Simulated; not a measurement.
# Worked energetics: Si(100)-2x1:H

Si(100)-2x1:H, 5 layers, surface cell 7.7 x 15.3 Å, 2x1x1 k points. Method: PBE-D3(BJ) (plane waves to 420 eV, PAW). The slab states were run without spin polarisation. Energies are electronic; tops by NEB or saddle search, between relaxed ends that need not be the lowest states, on an unconverged cell and mesh. A partial Hessian shows a single imaginary mode at the top, within the atoms moved.

Step: SiH2 inserts into the Si-H bond.

Total energies of the cell in eV (only differences have meaning):

```json
[
 {"state": "slab before SiH2 arrives", "energy (eV)": "-25819.091"},
 {"state": "free SiH2 in a box", "energy (eV)": "-664.894"},
 {"state": "start", "energy (eV)": "-26485.526"},
 {"state": "top of the barrier", "energy (eV)": "-26485.335"},
 {"state": "end", "energy (eV)": "-26486.871"}
]
```

Problem. Work out the barrier, the reaction energy, the back barrier, the adsorption energy, whether reaction or desorption wins, the rate at 373 K and the temperature at which it reaches one per second, for an assumed prefactor of 1e13 per second.

Solution. Barrier = -26485.335 - (-26485.526) = 0.19 eV. Reaction energy = -26486.871 - (-26485.526) = -1.34 eV. Back barrier = -26485.335 - (-26486.871) = 1.54 eV.
Adsorption energy = -26485.526 - (-25819.091) - (-664.894) = -1.54 eV. Against the free SiH2 and the slab the top lies at adsorption energy + barrier = -1.35 eV, below the separated reactants, so on energy alone an adsorbed molecule reacts more readily than it leaves.
With equal prefactors, reaction over desorption at 373 K = exp((1.54 - 0.19) / 0.0321) = about 10^18.2; desorption usually has the larger prefactor, which lowers this ratio.
With an assumed prefactor of 1e13 per second, the rate at 373 K (kT = 0.0321 eV) is 1e13 x exp(-0.19 / 0.0321) = about 10^10.4 per second, and it reaches one per second at T = 0.19 / (8.617e-5 x ln 1e13) = about 70 K. A hydrogen atom moves in this step, so zero-point energy and tunnelling, left out here, usually make it faster, above all at low temperature. Most of this small barrier comes from the D3 dispersion term: without it the barrier is 0.06 eV and the adsorption energy -1.09 eV, so the rate and the temperature are rough.
